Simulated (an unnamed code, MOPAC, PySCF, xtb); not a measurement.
Noncovalent pair: CH4 (SMILES C) (first 5 atoms) with C2H6 (SMILES CC); geometry from B3LYP-D3(BJ)/def2-TZVP, rigid monomers moved along the line of their centres of mass till C1···H9 is 3.48 Å.
(charge 0, multiplicity 1):
```xyz
13

C     -0.02753     0.02288     0.12921
H     -0.98491    -0.49550     0.09257
H      0.26732     0.31150    -0.87885
H     -0.11932     0.91198     0.75091
H      0.72671    -0.63828     0.55383
C     -0.39067    -0.66000     4.39002
C      0.43592     0.62236     4.36394
H      0.20624    -1.50986     4.72761
H     -0.77776    -0.90172     3.39866
H     -1.24420    -0.56820     5.06491
H      0.82183     0.86661     5.35577
H     -0.16034     1.47180     4.02422
H      1.29020     0.53042     3.69055
```

Monomers are frozen at their geometry in the pair; levels with a basis set take the counterpoise correction. Rows marked so take none.

Frozen-core correlation. Rows in 6-31G*, STO-3G carry no dispersion term and start afresh at each structure (6-31G* with six Cartesian d functions). The state that AM1 reach isn't checked.

Programs: the unnamed code with Gaussian orbitals; MOPAC for AM1 (differences of heats of formation); PySCF for 6-31G* rows, STO-3G rows, the dispersion terms; xtb for the GFN methods. Values without a source in brackets are computed.

```csv
level,interaction energy (kJ/mol)
AM1,0.4
GFN1-xTB,-2.0
HF/STO-3G (no counterpoise),0.2
r2SCAN/def2-TZVPPD,-1.1
B3LYP/def2-TZVPPD,[?]
PBE0-D3(BJ)/def2-TZVPPD,[?]
M06-2X/6-31G* (no counterpoise),-2.6
MP2/aug-cc-pVDZ,-2.1
CCSD(T)/aug-cc-pVDZ,-2.2
```

### Question
Fill in the missing entries.

### Answer

- B3LYP/def2-TZVPPD, interaction energy (kJ/mol): 0.8
- PBE0-D3(BJ)/def2-TZVPPD, interaction energy (kJ/mol): -3.0
